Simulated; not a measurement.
Consider the isomerisation: `C#CCOC=O` → `C#CC(=O)OC`.

Isolated molecules relaxed with PBE0-D4/def2-TZVP; ΔE leaves out vibrations. CCSD(T)/CBS adds triple-zeta CCSD(T) − MP2 to the extrapolated MP2 energy (def2 sets, frozen cores). DFT in def2-TZVPP. One conformer a species, not always the lowest.

`C#CCOC=O`:

```xyz
10

C    -0.712   -0.099   -2.247
C    -0.678   -0.272   -1.062
C    -0.651   -0.493    0.372
O     0.689   -0.602    0.875
C     1.285    0.551    1.191
O     0.799    1.638    1.110
H    -0.738    0.064   -3.299
H    -1.168    0.318    0.888
H    -1.127   -1.443    0.621
H     2.301    0.337    1.550
```

`C#CC(=O)OC`:

Cartesian coordinates in Å:
```
C 0.623 2.705 -0.874
C 0.265 1.577 -0.680
C -0.202 0.220 -0.506
O -0.901 -0.354 -1.296
O 0.245 -0.299 0.637
C -0.170 -1.641 0.888
H 0.942 3.706 -1.048
H 0.186 -2.304 0.099
H -1.258 -1.701 0.936
H 0.271 -1.910 1.844
```

```json
{"level": "PBE-D4", "ΔE (kJ/mol)": "-9.5"}
{"level": "PBE0-D4", "ΔE (kJ/mol)": "-7.1"}
{"level": "ωB97X-V", "ΔE (kJ/mol)": "-4.8"}
{"level": "r2SCAN", "ΔE (kJ/mol)": "-11.2"}
{"level": "HF/def2-TZVPP", "ΔE (kJ/mol)": "-2.7"}
{"level": "SCS-MP2/def2-TZVPP", "ΔE (kJ/mol)": "-6.7"}
{"level": "CCSD(T)/def2-TZVPP", "ΔE (kJ/mol)": "-5.7"}
{"level": "MP2/def2-QZVPP", "ΔE (kJ/mol)": "-6.9"}
```

What does CCSD(T)/CBS give? (Estimate.)

Computed: -5.5 kJ/mol. The listed levels differ from it by -4.0, -1.6, 0.7, -5.7, 2.8, -1.2, -0.2, -1.4 kJ/mol.

Largest T1 diagnostic among the species: 0.016.

In def2-TZVPP, CCSD(T) changes the Hartree–Fock value by −3.0 kJ/mol (the triples alone add −1.5 kJ/mol) and MP2 changes it by −4.3 kJ/mol.

CCSD(T)/CBS has its own doubt, a few kJ/mol and more with outer-core shells, so smaller differences from it don't rank the levels.

Wall times of runs on species here (10 atoms): PBE-D4/def2-TZVPP single point (2 runs), 1.1 to 2.9 s each on 2 to 4 threads; wB97X-V/def2-TZVPP single point (2 runs), 3 to 8 s each on 2 to 4 threads; PBE0-D4/def2-TZVP relaxation (2 runs), 13 to 37 s each on 2 to 4 threads, plus one NVIDIA H100 GPU for one of the runs; PBE0-D4/def2-TZVP vibrational analysis, 74 s on 4 threads. They ran on AMD EPYC 7R13 or Intel Xeon Platinum 8488C. The hosts and some GPUs were shared, and the program was a development build.
